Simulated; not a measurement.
Input (wB97M-V/def2-TZVPD):

Input:
```yaml
crystal:
  periodic: [false, false, false]
  atoms:
    - {symbol: N, position_ang: [-0.00213402, 0.04214599, 0.37919140]}
    - {symbol: C, position_ang: [-0.00747060, 1.44661146, -0.18378675]}
    - {symbol: C, position_ang: [1.17873129, -0.64720590, -0.07181221]}
    - {symbol: C, position_ang: [-1.17037410, -0.66082446, -0.08351890]}
    - {symbol: H, position_ang: [0.86175233, 1.94458640, 0.29284521]}
    - {symbol: H, position_ang: [-0.88711575, 1.93444762, 0.28412978]}
    - {symbol: H, position_ang: [1.27604701, -0.62910707, -1.18225025]}
    - {symbol: H, position_ang: [1.17565772, -1.69085337, 0.27324375]}
    - {symbol: H, position_ang: [2.07028400, -0.15669671, 0.33315067]}
    - {symbol: H, position_ang: [-1.25682128, -0.64379097, -1.19487271]}
    - {symbol: H, position_ang: [-2.07154558, -0.18070831, 0.31251001]}
    - {symbol: H, position_ang: [-1.15863979, -1.70438609, 0.26161086]}
basis:
  gaussian:
    orbitals: def2-TZVPD
hamiltonian:
  xc: {name: wB97M-V}
total_charge: -1
output: {forces: true}
```

Output:

```
Functional definition: wB97M-V
integrals: 0.15 GiB planned
1109 factors; their error is unknown
integrals: 0.19 GiB planned
467 factors; integrals over basis functions are off by at most 2.5e-6 eV
mean field: 1.65 GiB planned
mean field evaluation 1: about -4725.8506 eV, gradient 3.0e1 eV
mean field evaluation 2: about -4726.6780 eV, gradient 2.6e1 eV
mean field evaluation 4: about -4728.3625 eV, gradient 1.5e0 eV
mean field evaluation 8: about -4728.3812 eV, gradient 9.5e-2 eV
mean field evaluation 16: about -4728.3479 eV, gradient 8.0e-3 eV
mean field -4728.34793475 eV, -173.7635816127 hartree, gradient 2.8e-5 eV, S^2 0.000000; 0 other end points of the search recorded, 0 dependent functions left out
the calculation of the forces begins
reference -4728.34800579 eV, -173.7635842233 hartree; 17, 17 occupied and 203, 203 virtual orbitals, 1109 factors
Total energy: -4728.34800579 eV, -173.7635842233 hartree
Atom 0 at    -0.002134     0.042146     0.379191 Å, force    -0.000421     0.177201    -0.121697 eV/Å
Atom 1 at    -0.007471     1.446611    -0.183787 Å, force    -0.000242    -0.162089     0.237207 eV/Å
Atom 2 at     1.178731    -0.647206    -0.071812 Å, force     0.069701    -0.009944    -0.068930 eV/Å
Atom 3 at    -1.170374    -0.660824    -0.083519 Å, force    -0.068891    -0.010748    -0.069621 eV/Å
Atom 4 at     0.861752     1.944586     0.292845 Å, force    -0.069138    -0.028513    -0.063075 eV/Å
Atom 5 at    -0.887116     1.934448     0.284130 Å, force     0.070089    -0.027705    -0.062381 eV/Å
Atom 6 at     1.276047    -0.629107    -1.182250 Å, force    -0.063565    -0.002751     0.106472 eV/Å
Atom 7 at     1.175658    -1.690853     0.273244 Å, force    -0.004600     0.046854    -0.014407 eV/Å
Atom 8 at     2.070284    -0.156697     0.333151 Å, force    -0.046653    -0.013867    -0.018386 eV/Å
Atom 9 at    -1.256821    -0.643791    -1.194873 Å, force     0.062529    -0.002020     0.107100 eV/Å
Atom 10 at    -2.071546    -0.180708     0.312510 Å, force     0.046992    -0.013324    -0.017919 eV/Å
Atom 11 at    -1.158640    -1.704386     0.261611 Å, force     0.004200     0.046905    -0.014363 eV/Å
Dipole moment:     0.003324    -0.960519     0.450419 e Å
```

It need not be the lowest isomer of its formula. Whether it binds its extra electron was not tested at this geometry.
